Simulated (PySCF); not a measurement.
Species: C₃H₃O₂S (charge -1).
Cartesian coordinates in Å at the GFN2-xTB level; atoms count from 1:
```
atom  x, y, z in Å
C1    -2.3077    0.1058    0.0006
C2    -1.1553   -0.2067   -0.1492
C3     0.2151   -0.5350   -0.2706
S4     1.3687    0.6188    0.8935
O5     2.5693   -0.2575    0.9856
O6     1.5954    1.7978    0.0199
H7    -3.3098    0.3910    0.1257
H8     0.6022   -0.3624   -1.2727
H9     0.4356   -1.5458    0.0694
```

Computed geometry: GFN2-xTB, gas phase.

Take the most abundant isotopes and a rigid rotor. The values belong to one conformer with, in the numbering `[CH:1]#[C:2][CH2:3][S@@:4](=[O:5])[O-:6]`, C2–C3–S4–O5 159°.

Problem. What are A, B and C (cm⁻¹)?

Solution. Ia = 70.74, Ib = 286.62, Ic = 324.73 u·Å²; 505379 MHz·u·Å²/I gives 7144, 1763 and 1556 MHz, that is A = 0.23830, B = 0.05882, C = 0.05191 cm⁻¹.

Problem. What kind of rotor is it?

Solution. A near-prolate asymmetric top: κ = (2 × 1763 − 7144 − 1556)/(7144 − 1556) = -0.93.

Problem. What does the inertial defect say?

Solution. Not planar: Δ = Ic − Ia − Ib = -32.63 u·Å². For a rigid frame Δ = −2 Σ m c², so Σ m c² = 16.31 u·Å² lies off the ab plane: 3.49 from hydrogen and 12.83 from heavier atoms. The atom farthest from that plane is 1.65 Å away.

Problem. Estimate the classical rotational partition function at 10 K, 100 K and 298.15 K.

Solution. Point group C1, symmetry number σ = 1; q = (√π/σ)·√((kT/h)³/(ABC)), k/h = 20836.6 MHz/K: 1200 at 10 K, 38100 at 100 K, 196000 at 298.15 K.

No GFN2-xTB frequencies stand behind this structure, so it isn't proved a minimum. Zero-point vibration and centrifugal distortion are left out.

Timing: the PBE0/pcSseg-1 NMR shielding run behind this (9 atoms in its input) took 15 s of wall time on one thread of Arm Neoverse N1, with a peak memory of 0.57 GiB. The host was shared, so the time is rough.
